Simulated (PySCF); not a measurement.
Molecule: `CC/C=C/OC`, C$_{5}$H$_{10}$O.

Bonds (- single, = double, # triple, : aromatic): C1-C2, C2-C3, C3=C4, C4-O5, O5-C6. C1 carries H7, H8, H9; C2 carries H10, H11; C3 carries H12; C4 carries H13; C6 carries H14, H15, H16. Stereochemistry as in CC/C=C/OC.

Frames of a GFN2-xTB Langevin trajectory at 600 K; GIAO PBE0/pcSseg-1 shieldings in PySCF 2.14, gas phase, non-relativistic; equivalent atoms averaged within each frame.

Scale: 13C (σref 186.93) and 1H (σref 31.72) vs TMS; 17O (σref 336.08) vs H2O (reference shieldings calculated alike). The references are static minima.

How do the shifts (ppm) fluctuate along the trajectory?

Answers


```csv
time (fs),C4,C3,C6,C2,C1,O5,H13,H12,H14/H15/H16,H10/H11
250,158.1,109.7,56.4,31.3,25.5,105.8,6.40,5.91,3.60,2.97
425,157.8,111.4,54.2,34.9,40.6,101.0,6.59,5.07,3.57,3.44
625,157.5,122.8,56.9,27.9,33.3,112.2,7.53,6.14,4.08,2.83
800,155.5,114.6,60.0,35.1,19.4,99.9,7.24,5.74,4.69,2.55
1000,169.3,110.2,61.8,21.1,21.0,143.5,7.17,5.73,4.36,1.68
mean of frames,159.6,113.8,57.9,30.1,28.0,112.5,6.98,5.72,4.06,2.69
standard deviation,5.5,5.4,3.0,5.8,8.9,18.0,0.47,0.40,0.49,0.65
```

5 frames give an uncertainty of the mean of about the standard deviation over 2.2 at best, since frames this close in time may not be independent; classical motion lacks zero-point vibration, and the reference would need the same averaging.

Time and hardware: 5 timed runs behind this (PBE0/pcSseg-1 NMR shielding; inputs of 16 atoms) took 19 to 22 s of wall time each (median 22 s), on one thread of Intel Xeon Platinum 8259CL. The hosts were shared, so the times are rough.
